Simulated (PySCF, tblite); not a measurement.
# C3H4O2: Lewis adducts, NMR shifts, part 4 of 4

tblite 0.8.0 and PySCF 2.14.0. Atoms count from 0.

## 33. Single point (C₃H₄FO₂−): BLYP-D3(BJ)/ma-def2-TZVP in acetonitrile

Geometry: PBE0-D3(BJ)/ma-def2-SVP.

What the job is given:

```
{"job": {"kind": "sp", "xc": "BLYP", "basis": "ma-def2-TZVP", "d3": "d3bj", "grid": 2, "solvent": "acetonitrile"}, "charge": -1, "multiplicity": 1}
O      2.302381    -0.010610    -0.531485
C      1.256640    -0.195427     0.086346
C     -0.000154     0.737173     0.099808
C     -0.796832    -0.550873    -0.063934
O      0.354568    -1.331065    -0.306508
H     -0.153017     1.327752     1.014430
H     -0.007363     1.382836    -0.790608
H     -1.508985    -0.583258    -0.912543
H     -1.338733    -0.861516     0.853853
F      1.477270    -0.485861     1.557071
```

What it wrote:

```text
final grid: 89136 points
cycle   1  E = -367.2278932615  dE = -3.329e-03  |g| = 8.539e-02  |ddm| = 9.116e-01
cycle   2  E = -367.2228680337  dE =  5.025e-03  |g| = 1.878e-01  |ddm| = 2.444e-01
cycle   3  E = -367.2295080988  dE = -6.640e-03  |g| = 2.494e-02  |ddm| = 1.454e-01
cycle   4  E = -367.2296201682  dE = -1.121e-04  |g| = 8.605e-03  |ddm| = 2.087e-02
cycle   5  E = -367.2296315011  dE = -1.133e-05  |g| = 3.123e-03  |ddm| = 6.404e-03
cycle   6  E = -367.2296331335  dE = -1.632e-06  |g| = 5.526e-04  |ddm| = 2.096e-03
cycle   7  E = -367.2296331761  dE = -4.260e-08  |g| = 3.243e-04  |ddm| = 5.342e-04
cycle   8  E = -367.2296331939  dE = -1.778e-08  |g| = 3.675e-05  |ddm| = 2.103e-04
cycle   9  E = -367.2296331941  dE = -2.007e-10  |g| = 1.781e-05  |ddm| = 4.181e-05
converged SCF energy = -367.2296331941
```

It took 9.8 s on 1 thread of Arm Neoverse V2, shared host; peak memory 1.1 GiB.

## 34. Single point (F−): BLYP-D3(BJ)/ma-def2-TZVP in acetonitrile

Geometry: atom.

What the job is given:

```
{"job": {"kind": "sp", "xc": "BLYP", "basis": "ma-def2-TZVP", "d3": "d3bj", "grid": 2, "solvent": "acetonitrile"}, "charge": -1, "multiplicity": 1}
F      0.000000     0.000000     0.000000
```

What it wrote:

```text
final grid: 11608 points
cycle   1  E = -100.0294626214  dE = -1.267e-04  |g| = 9.430e-02  |ddm| = 1.781e-01
cycle   2  E = -100.0185506408  dE =  1.091e-02  |g| = 2.818e-01  |ddm| = 1.619e-01
cycle   3  E = -100.0310232134  dE = -1.247e-02  |g| = 8.930e-03  |ddm| = 1.129e-01
cycle   4  E = -100.0310366792  dE = -1.347e-05  |g| = 3.447e-04  |ddm| = 3.840e-03
cycle   5  E = -100.0310367000  dE = -2.079e-08  |g| = 3.101e-06  |ddm| = 1.615e-04
cycle   6  E = -100.0310367000  dE = -1.336e-12  |g| = 2.374e-07  |ddm| = 9.318e-07
converged SCF energy = -100.0310367000
```

Wall time 0.1 s (1 thread of Arm Neoverse V2, shared host).

## 35. Lewis adducts: BLYP-D3(BJ)/ma-def2-TZVP

This step combines the energies above: geometries from PBE0-D3(BJ)/ma-def2-SVP, zero-point and thermal terms from PBE0-D3(BJ)/ma-def2-SVP.

What the job is given:

```
{"job": {"kind": "la", "atoms": [1], "partners": ["H-", "F-"], "geom": {"xc": "PBE0", "basis": "ma-def2-SVP", "d3": "d3bj", "grid": 1}, "hess": 1, "level": {"xc": "BLYP", "basis": "ma-def2-TZVP", "d3": "d3bj", "solvents": ["acetonitrile"]}}, "charge": 0, "multiplicity": 1}
O      2.312301    -0.340154    -0.263731
C      1.132519    -0.292511    -0.147165
C      0.065766     0.766593     0.081713
C     -0.880463    -0.432392     0.023467
O      0.244216    -1.322126    -0.189189
H      0.151436     1.284186     1.046755
H     -0.014154     1.502282    -0.730027
H     -1.571969    -0.467747    -0.829741
H     -1.406537    -0.685072     0.954454
```

Output (the driver's rows laid out field by field):

```text
Lewis adducts, BLYP-D3(BJ)/ma-def2-TZVP // PBE0-D3(BJ)/ma-def2-SVP

row 1
  formula                 C3H5O2
  charge                  -1
  multiplicity            1
  smiles                  [O-][C@H]1CCO1
  kept                    yes
  pieces                  1
  point_group             C1
  partner                 H-
  start_atom              1
  bound_to                1 C 1.136
  nearest                 1 C 1.136
  parent_bonds_kept       yes
  electronic              157.81
  enthalpy                143.57
  free_energy             114.23
  solution                acetonitrile 67.96
  partner_charge          0.004

row 2
  formula                 C3H4FO2
  charge                  -1
  multiplicity            1
  smiles                  [O-][C@@]1(F)CCO1
  kept                    yes
  pieces                  1
  point_group             C1
  partner                 F-
  start_atom              1
  bound_to                1 C 1.515
  nearest                 1 C 1.515
  parent_bonds_kept       yes
  electronic              67.0
  enthalpy                69.33
  free_energy             33.06
  solution                acetonitrile -52.88
  partner_charge          -0.485
```

Run time: 75 s. Hardware: 1 thread of Arm Neoverse V2, shared host.

Energy given off on binding (kJ/mol, gas phase, 298 K for the thermal columns):

```csv
partner,nearest atom,electronic,enthalpy,free energy
H-,"C1, 1.14 Å",157.8,143.6,114.2
F-,"C1, 1.51 Å",67.0,69.3,33.1
```

Enthalpies in a continuum (kJ/mol, same sign): acetonitrile: H- 68.0, F- -52.9.

## 36. Outcome

This closing draws on all 4 parts.

```
                                                                 quantity                                                                  value
                                strongest single infrared mode (GFN2-xTB)                                                  1898 cm⁻¹, 691 km/mol
                                             zero-point energy (GFN2-xTB)                                                          41.9 kcal/mol
                                                              point group                                                                     Cs
                                     rotational constants (main isotopes)                                                  12.57, 5.29, 3.91 GHz
                   binding enthalpy (−ΔH), H- (wB97X-D3(BJ)/ma-def2-TZVP)                                                           146.4 kJ/mol
                   binding enthalpy (−ΔH), F- (wB97X-D3(BJ)/ma-def2-TZVP)                                                            83.1 kJ/mol
shieldings of C, H, O (PBE0/pcSseg-1, a mean where the table joins atoms)  C1 15.3, C3 126.3, C2 143.8, H7 27.3, H5 28.0, O0 -102.5, O4 39.7 ppm
                    binding enthalpy (−ΔH), H- (BLYP-D3(BJ)/ma-def2-TZVP)                                                           143.6 kJ/mol
                    binding enthalpy (−ΔH), F- (BLYP-D3(BJ)/ma-def2-TZVP)                                                            69.3 kJ/mol
```

In words: All 21 modes are real, so the xTB geometry is a minimum. The strongest single mode, at 1898 cm⁻¹, moves mainly C1 and O0. Unscaled tight-binding wavenumbers are off by several per cent, some by more. Its intensities can rank the bands wrongly. Over 3 steps the energy fell by 0.014 eV; of the close pairs, C2–H6 changed most, 1.086 to 1.098 Å (PBE0/ma-def2-SVP). At wB97X-D3(BJ)/ma-def2-TZVP the binding enthalpy (−ΔH) runs from 83.1 kJ/mol (F-) to 146.4 kJ/mol (H-). At PBE0/pcSseg-1: Shielding is most anisotropic at O0 (span 544 ppm, paramagnetic term -501 ppm). At BLYP-D3(BJ)/ma-def2-TZVP the binding enthalpy (−ΔH) runs from 69.3 kJ/mol (F-) to 143.6 kJ/mol (H-).

The anion's highest level is positive in at least one run, so there the basis alone may hold the extra electron.
